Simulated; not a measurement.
# fcc Cu: surface energy of the (100) face by level of theory

No measured value is used here.

### Question
Put these levels in order of the surface energy of the (100) face that they give for fcc Cu, smallest first: LDA, PBE, PBEsol.

### Answer
PBE (1.48 J/m²), PBEsol (1.84 J/m²), LDA (2.02 J/m²)

Computed faces are unreconstructed. Each level is taken at its own relaxed cell. The program's density-functional and Hartree–Fock values are scalar-relativistic unless marked +SOC, with PAW data made under PBE.
